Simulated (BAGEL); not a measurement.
# UHF/STO-3G (density fitting with qzvpp-jkfit) run of AlNH3O (SMILES [NH2][Al][OH])

What is the energy change on altering one bond length of AlNH3O at UHF/STO-3G (density fitting with qzvpp-jkfit)? 

The calculation is run with BAGEL 1.2.2.

2 further runs of the same task are left out: 2 set aside as unsound or not needed.

## 1. The structure to begin with

The species is AlNH3O (6 atoms), meant as a doublet with charge 0. As SMILES, `[NH2][Al][OH]`. The shape is that of a PBE0-D4/def2-TZVP optimisation. This is one conformer, not always the lowest.

Bond lengths: N1–Al2 1.769 Å, Al2–O3 1.705 Å, N1–H4 1.009 Å, N1–H5 1.006 Å, O3–H6 0.956 Å. Angles: N1–Al2–O3 116.1°, Al2–N1–H4 124.1°, Al2–N1–H5 125.0°, Al2–O3–H6 122.8°, H4–N1–H5 110.9°.

## 2. The energy at UHF/STO-3G (density fitting with qzvpp-jkfit)

File job.json:

```json
{ "bagel" : [

{
  "title" : "molecule",
  "basis" : "sto-3g",
  "df_basis" : "qzvpp-jkfit",
  "angstrom" : true,
  "geometry" : [
    { "atom" : "N", "xyz" : [      -0.923900,       0.240200,      -0.760800 ] },
    { "atom" : "Al", "xyz" : [       0.595200,       0.601300,       0.070700 ] },
    { "atom" : "O", "xyz" : [       1.194100,      -0.618500,       1.101200 ] },
    { "atom" : "H", "xyz" : [      -1.434300,      -0.623600,      -0.657200 ] },
    { "atom" : "H", "xyz" : [      -1.394700,       0.861600,      -1.396800 ] },
    { "atom" : "H", "xyz" : [       2.005700,      -0.525100,       1.596800 ] }
  ]
},

{ "title" : "uhf", "nopen" : 1 },

{ "title" : "print", "file" : "orbitals.molden", "orbitals" : true }

]}
```

The run is started by

```sh
$ BAGEL_NUM_THREADS=1 BAGEL job.json > job.out
```

What it wrote:

```text
* using 1 threads per process

  ===============================================================
  ===============================================================

  *** Geometry ***

  { "atom" : "N", "xyz" : [     -1.745918,      0.453912,     -1.437704 ] },
  { "atom" : "Al", "xyz" : [      1.124765,      1.136292,      0.133604 ] },
  { "atom" : "O", "xyz" : [      2.256522,     -1.168796,      2.080966 ] },
  { "atom" : "H", "xyz" : [     -2.710434,     -1.178433,     -1.241928 ] },
  { "atom" : "H", "xyz" : [     -2.635601,      1.628188,     -2.639569 ] },
  { "atom" : "H", "xyz" : [      3.790224,     -0.992295,      3.017515 ] },

  Number of auxiliary basis functions:      336

  Since a DF basis is specified, we compute 2- and 3-index integrals:
    o Being stored without compression. Storage requirement is 0.001 GB

  Number of basis functions:       22
  Number of electrons      :       31

    * METHOD: MOLECULE                             0.07

  *** Open-shell HF ***

  === Nuclear Repulsion ===
    93.7312134343

      * DIIS with orbital gradients will be used.

  === UHF iteration (sto-3g) ===
      0       -368.21898684          0.04749260           0.01
      1       -368.31929404          0.01383260           0.01
      2       -368.32955071          0.00414521           0.01
      3       -368.33078672          0.00118336           0.01
      4       -368.33120421          0.00022965           0.01
      5       -368.33123671          0.00007470           0.01
      6       -368.33124175          0.00004091           0.01
      7       -368.33124316          0.00001807           0.01
      8       -368.33124335          0.00000549           0.01
      9       -368.33124339          0.00000201           0.01
     10       -368.33124339          0.00000064           0.01
     11       -368.33124339          0.00000018           0.01
     12       -368.33124339          0.00000006           0.01
     13       -368.33124339          0.00000002           0.01
     14       -368.33124339          0.00000001           0.01
    * SCF iteration converged.

    * S^2 (UHF) is 0.7551

    * Permanent dipole moment:
           (   -0.489963,    -0.854737,     0.112676) a.u.

    * METHOD: UHF                                  0.22

    * METHOD: PRINT                                0.00

  ===============================================================
```

It took 0.42 s on 1 thread of Arm Neoverse V1, shared host.

## 3. The distorted shape

File input.json:

```json
{ "bagel": [

{
  "title": "molecule",
  "basis": "sto-3g",
  "df_basis": "qzvpp-jkfit",
  "angstrom": "true",
  "geometry": [
    { "atom": "N", "xyz": [      -0.547271,      -0.256905,      -0.252015 ] },
    { "atom": "Al", "xyz": [       0.971829,       0.104195,       0.579485 ] },
    { "atom": "O", "xyz": [       1.570729,      -1.115605,       1.609985 ] },
    { "atom": "H", "xyz": [      -1.057671,      -1.120705,      -0.148415 ] },
    { "atom": "H", "xyz": [      -1.394700,       0.861600,      -1.396800 ] },
    { "atom": "H", "xyz": [       2.382329,      -1.022205,       2.105585 ] }
  ]
},

{ "title": "uhf", "nopen": 1 },

{ "title": "print", "file": "orbitals.molden", "orbitals": "true" }

]}
```

The run is started by

```sh
$ BAGEL_NUM_THREADS=1 BAGEL input.json > input.out
```

What it wrote:

```text
* using 1 threads per process

  ===============================================================
  ===============================================================

  *** Geometry ***

  { "atom" : "N", "xyz" : [     -1.034192,     -0.485480,     -0.476239 ] },
  { "atom" : "Al", "xyz" : [      1.836491,      0.196900,      1.095068 ] },
  { "atom" : "O", "xyz" : [      2.968248,     -2.108188,      3.042431 ] },
  { "atom" : "H", "xyz" : [     -1.998709,     -2.117826,     -0.280464 ] },
  { "atom" : "H", "xyz" : [     -2.635601,      1.628188,     -2.639569 ] },
  { "atom" : "H", "xyz" : [      4.501949,     -1.931687,      3.978979 ] },

  Number of auxiliary basis functions:      336

  Since a DF basis is specified, we compute 2- and 3-index integrals:
    o Being stored without compression. Storage requirement is 0.001 GB

  Number of basis functions:       22
  Number of electrons      :       31

    * METHOD: MOLECULE                             0.07

  *** Open-shell HF ***

  === Nuclear Repulsion ===
    91.2038249579

      * DIIS with orbital gradients will be used.

  === UHF iteration (sto-3g) ===
      0       -367.88285948          0.05867336           0.01
      1       -368.00689472          0.04195788           0.01
      2       -368.06990253          0.02083458           0.01
      3       -368.10715536          0.00663581           0.01
      4       -368.13101337          0.00533470           0.01
      5       -368.15444861          0.00290443           0.01
      6       -368.15990961          0.00200180           0.01
      7       -368.16136989          0.00064987           0.01
      8       -368.16160952          0.00034674           0.01
      9       -368.16161867          0.00010060           0.01
     10       -368.16162957          0.00003000           0.01
     11       -368.16163077          0.00001250           0.01
     12       -368.16163088          0.00000612           0.01
     13       -368.16163090          0.00000242           0.01
     14       -368.16163091          0.00000065           0.01
     15       -368.16163091          0.00000023           0.01
     16       -368.16163091          0.00000015           0.01
     17       -368.16163091          0.00000009           0.01
     18       -368.16163091          0.00000008           0.01
     19       -368.16163091          0.00000008           0.01
     20       -368.16163091          0.00000007           0.01
     21       -368.16163091          0.00000005           0.01
     22       -368.16163091          0.00000002           0.01
     23       -368.16163091          0.00000001           0.01
     24       -368.16163091          0.00000001           0.01
    * SCF iteration converged.

    * S^2 (UHF) is 1.4882

    * Permanent dipole moment:
           (   -0.674476,    -0.671353,    -0.105525) a.u.

    * METHOD: UHF                                  0.33

    * METHOD: PRINT                                0.00

  ===============================================================
```

Wall time 0.52 s (1 thread of Arm Neoverse V1, shared host).

## 4. Results

Level: UHF/STO-3G (density fitting with qzvpp-jkfit).

| quantity | value |
| --- | --- |
| first shape: total energy | -368.33124 Eh |
| first shape: dipole moment | 2.52 D |
| first shape: ⟨S²⟩ | 0.755 |
| distorted shape: total energy | -368.16163 Eh |
| distorted shape: dipole moment | 2.43 D |
| distorted shape: ⟨S²⟩ | 1.488 |
| energy change with the N1–H5 bond stretched from 1.006 to 1.811 Å | 4.615 eV |

In words: With the N1–H5 bond stretched from 1.006 to 1.811 Å the energy rises by 4.62 eV (445 kJ/mol). The first shape isn't relaxed at this level, so the change isn't measured from a minimum. The minimal basis adds a large error of its own. ⟨S²⟩ (distorted shape) is 1.49 where a pure doublet has 0.75: the reference is spin-contaminated.
